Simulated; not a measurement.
Geometry (Å), basis aug-cc-pVTZ:
```xyz
5

C      0.00000     0.00000     0.00000
F      0.76292     0.76566     0.76816
F     -0.78426    -0.74931     0.76277
F     -0.74667     0.76533    -0.78429
F      0.76801    -0.78169    -0.74664
```

Output of a run of the program:

```
WARN dft: RAYON_NUM_THREADS=4 ignored (pool sized by the plan → 4); use --threads N
Functional definition: HF
integrals: 0.22 GiB planned
383 factors; integrals over basis functions are off by at most 8.9e-1 eV
530 factors; integrals over basis functions are off by at most 5.2e-1 eV
mean field: 0.74 GiB planned
mean field evaluation 1: about -11840.6055 eV, gradient 3.3e1 eV
mean field evaluation 2: about -11843.7803 eV, gradient 2.0e1 eV
mean field evaluation 4: about -11845.4248 eV, gradient 2.9e0 eV
mean field evaluation 8: about -11846.0302 eV, gradient 9.6e-1 eV
mean field evaluation 16: about -11846.0727 eV, gradient 2.9e-3 eV
mean field evaluation 32: about -11846.9911 eV, gradient 3.3e-2 eV
mean field evaluation 64: about -11844.9234 eV, gradient 3.8e0 eV
mean field evaluation 96: about -11846.9911 eV, gradient 5.2e-4 eV
mean field evaluation 128: about -11844.0255 eV, gradient 4.4e0 eV
mean field evaluation 160: about -11846.8727 eV, gradient 2.1e0 eV
mean field evaluation 192: about -11846.9903 eV, gradient 2.2e-1 eV
mean field evaluation 224: about -11846.9911 eV, gradient 2.9e-3 eV
mean field -11846.99113200 eV, -435.3688939222 hartree, gradient 1.3e-6 eV, S^2 2.006099; 21 other end points of the search recorded, 0 dependent functions left out
5 core orbitals not correlated
reference -11846.99113200 eV, -435.3688939222 hartree; 17, 15 occupied and 208, 210 virtual orbitals, 530 factors
second order -30.79821147 eV of doubles, -0.00000000 eV of singles
Total energy: -11877.78934348 eV, -436.5007073180 hartree
```

Q: Write an input that produces this run.

A: This is not unique; one that fits is 
```yaml
crystal:
  periodic: [false, false, false]
  atoms:
    - {symbol: C, position_ang: [0.00000000, 0.00000000, 0.00000000]}
    - {symbol: F, position_ang: [0.76292155, 0.76566412, 0.76815773]}
    - {symbol: F, position_ang: [-0.78426309, -0.74930884, 0.76277441]}
    - {symbol: F, position_ang: [-0.74667016, 0.76533291, -0.78428715]}
    - {symbol: F, position_ang: [0.76801170, -0.78168819, -0.74664498]}
basis:
  gaussian:
    orbitals: aug-cc-pVTZ
    fitting: {mean_field: def2-universal-jkfit, correlation: aug-cc-pVTZ-RIFIT.json}
magnetization: {spin_polarized: true, initial_magnetization: 2}
correlation: {method: mp2, electrons: outside_noble_gas}
``` A basis named .json is the Basis Set Exchange file of that set.

Keys are those of the program.
